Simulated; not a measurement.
Mulliken charges of C$_{2}$H$_{4}$ClNO (`NC(=O)CCl`) from r2SCAN/def2-TZVPP (PBE0-D4/def2-TZVP geometry).

| atom | x (Å) | y (Å) | z (Å) | charge (e) |
| --- | --- | --- | --- | --- |
| N1 | -0.099 | 1.127 | 0.754 | -0.288 |
| C2 | 0.408 | -0.096 | 0.531 | 0.258 |
| O3 | 1.190 | -0.663 | 1.263 | -0.380 |
| C4 | -0.033 | -0.821 | -0.729 | 0.024 |
| Cl5 | -1.174 | 0.044 | -1.788 | -0.180 |
| H6 | 0.185 | 1.618 | 1.584 | 0.198 |
| H7 | -0.744 | 1.549 | 0.110 | 0.179 |
| H8 | -0.501 | -1.757 | -0.430 | 0.093 |
| H9 | 0.857 | -1.047 | -1.314 | 0.094 |

Q: By hand: the dipole of these point charges (1 e Å = 4.8032 D).

A: Σ q r = (-0.170, 0.211, -0.086) e Å, of length 0.284 e Å = 1.36 D.

Q: How does the dipole of the full density compare? (An estimate is asked.)

A: the program gave: (-0.260, 0.348, -0.110) e Å, 2.15 D; the point charges give 0.63 times that, at 4° from its direction.

Point charges leave out the atoms' own dipoles, such as those of lone pairs, and Mulliken's split depends on the basis, so the two needn't agree.

Wall-clock times of runs on this molecule (9 atoms): PBE0-D4/def2-TZVPP single point, 4.4 s; PBE0-D4/def2-TZVP relaxation, 42 s; PBE0-D4/def2-TZVP vibrational analysis, 3.4 min. They ran on 2 threads of Arm Neoverse V1. The hosts were shared with other jobs. The program was a development build.
